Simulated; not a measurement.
A run for the program: R-PBE/def2-TZVPPD on CH2O (SMILES C=O) with ghost functions, monomers drawn apart or pushed together. Files ending in .json are basis or fitting sets from the Basis Set Exchange.

Input:
```yaml
crystal:
  periodic: [false, false, false]
  atoms:
    - {symbol: C, position_ang: [0.42445178, 0.12940703, 4.90476651]}
    - {symbol: O, position_ang: [-0.18780054, -0.89866879, 5.01950799]}
    - {symbol: H, position_ang: [-0.07603477, 1.11470985, 4.91909388]}
    - {symbol: H, position_ang: [1.52312968, 0.14738182, 4.78592849]}
basis:
  gaussian:
    orbitals: def2-TZVPPD.json
    ghost_atoms:
      - {symbol: C, position_ang: [-0.64849717, -0.93590725, -0.17722569]}
      - {symbol: Cl, position_ang: [0.28490368, 0.60188261, -0.15698502]}
      - {symbol: H, position_ang: [-1.61082673, -0.73619874, -0.63785512]}
      - {symbol: H, position_ang: [-0.08566876, -1.66041782, -0.75727151]}
      - {symbol: H, position_ang: [-0.76877939, -1.26738331, 0.84976868]}
hamiltonian:
  xc: {name: PBE}
scf: {lower_state_search: off}
```

It printed:

```
WARN dft: RAYON_NUM_THREADS=1 ignored (pool sized by the plan → 1); use --threads N
Functional definition: PBE
these checks for a lower state are left out or cut short: stability, starts, cluster_reference, orbital_swaps, neighbouring_geometries, increment
integrals: 0.14 GiB planned
1111 factors; their error is unknown
mean field: 1.00 GiB planned
mean field evaluation 1: about -3109.5617 eV, gradient 4.6e1 eV
mean field evaluation 2: about -3094.8926 eV, gradient 9.7e1 eV
mean field evaluation 4: about -3113.5202 eV, gradient 4.6e0 eV
mean field evaluation 8: about -3113.5653 eV, gradient 2.1e-2 eV
mean field evaluation 16: about -3113.5513 eV, gradient 6.6e-6 eV
mean field -3113.55131869 eV, -114.4209005210 hartree, gradient 6.6e-6 eV, S^2 0.000000; 0 other end points of the search recorded, 0 dependent functions left out
reference -3113.55135876 eV, -114.4209019934 hartree; 8, 8 occupied and 242, 242 virtual orbitals, 1111 factors
Total energy: -3113.55135876 eV, -114.4209019934 hartree
Checks for a lower state left out: stability, starts, cluster_reference, orbital_swaps, neighbouring_geometries, increment
```

Self-consistency was reached.

Cost: very roughly 2.5 core-seconds.
